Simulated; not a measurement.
`NC(=S)CF` and `NC(N)=S` differ in one atom or group.

PBE0-D4/def2-TZVP geometries, multiplicity 1. Each molecule was computed in one conformer, which needn't be the lowest.

```tsv
property	`NC(=S)CF`
LUMO energy (ωB97M-V/def2-TZVPP) / eV	1.11
HOMO–LUMO gap (PBE/def2-TZVPP) / eV	3.28
HOMO–LUMO gap (PBE0/def2-TZVPP) / eV	5.38
LUMO energy (PBE/def2-TZVPP) / eV	-1.93
zero-point energy (PBE0-D4/def2-TZVP) / kJ/mol	172.0
size of the dipole moment (PBE/def2-TZVPP) / D	2.85
```

(1) What does the change do to each property? (Estimate.)

Results:

(1) The calculation gave: 
| property | `NC(N)=S` | shift |
| --- | --- | --- |
| LUMO energy (ωB97M-V/def2-TZVPP) / eV | 1.84 | 0.73 |
| HOMO–LUMO gap (PBE/def2-TZVPP) / eV | 3.79 | 0.51 |
| HOMO–LUMO gap (PBE0/def2-TZVPP) / eV | 5.91 | 0.53 |
| LUMO energy (PBE/def2-TZVPP) / eV | -1.02 | 0.91 |
| zero-point energy (PBE0-D4/def2-TZVP) / kJ/mol | 161.7 | -10.3 |
| size of the dipole moment (PBE/def2-TZVPP) / D | 4.88 | 2.03 |

With PBE0 the HOMO rises by 0.39 eV and the LUMO rises by 0.93 eV, so the gap widens by about 0.54 eV. PBE moves the HOMO by 0.40 eV and ωB97M-V by 0.40 eV. The zero-point energy changes by -10.3 kJ/mol with -3 modes. Dipoles are sizes alone; their direction can turn.

Positive LUMOs are unbound, so they and the gaps depend on the basis.

Wall times of runs on species here (8 to 9 atoms): PBE0-D4/def2-TZVPP single point (2 runs), 2.7 to 3.8 s each; B97M-V/def2-TZVPP single point (2 runs), 8 to 14 s each; PBE0-D4/def2-TZVP relaxation (2 runs), 20 to 32 s each; PBE0-D4/def2-TZVP vibrational analysis (2 runs), 97 s to 3 min each. They ran on 2 threads of Arm Neoverse V1. The hosts were shared, so the times are rough. The program was a development build.
